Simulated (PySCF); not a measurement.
Gas-phase reaction: 3 C4H6 (cyclic) = C2H2 (acetylene) + 2 C5H8 (cyclic)

Method: PySCF energies (xtb for GFN2) plus ideal-gas RRHO corrections (1 bar). 'Table' is the NASA 1993 thermochemical table (part measured, part estimated). † marks an energy on the PBE0/def2-TZVP geometry and frequencies; other levels use their own. MP2 and CCSD(T) freeze the core. 6-31G* has spherical d functions here. All species are closed-shell singlets. B3LYP is the form with VWN-RPA correlation. MP2 isn't extrapolated to the basis-set limit; its ΔH°(298 K) is -186.8 kJ in def2-SVP and -189.8 kJ in def2-TZVPP. CCSD(T) isn't extrapolated to the basis-set limit. The harmonic model lacks anharmonicity and excited electronic states, which grow with temperature; levels with a mode under 35 cm⁻¹ are left out. The table's entry may be an old estimate for C4H6 (cyclic), C5H8 (cyclic) (not checked at source).

```
level               ΔH°(298 K), kJ  minus table  ΔG°(2000 K), kJ
------------------  --------------  -----------  ---------------
table                       -174.1            -           -180.8
B3LYP/6-31G*                -153.5         20.6           -163.8
B3LYP/def2-TZVP†            -173.7          0.4           -175.6
BLYP/def2-TZVP†             -169.6          4.5           -171.6
CCSD(T)/def2-SVP†           -182.4         -8.3           -184.4
GFN2-xTB                    -137.8         36.3           -157.5
MP2/def2-SVP†               -186.8        -12.7           -188.8
MP2/def2-TZVPP†             -189.8        -15.7           -191.8
PBE/def2-TZVP†              -144.4         29.7           -146.4
PBE0/def2-SVP†              -136.5         37.6           -138.4
LDA/def2-TZVP†              -144.3         29.8           -146.3
ωB97M-V/def2-TZVP†          -173.5          0.6           -175.4
```
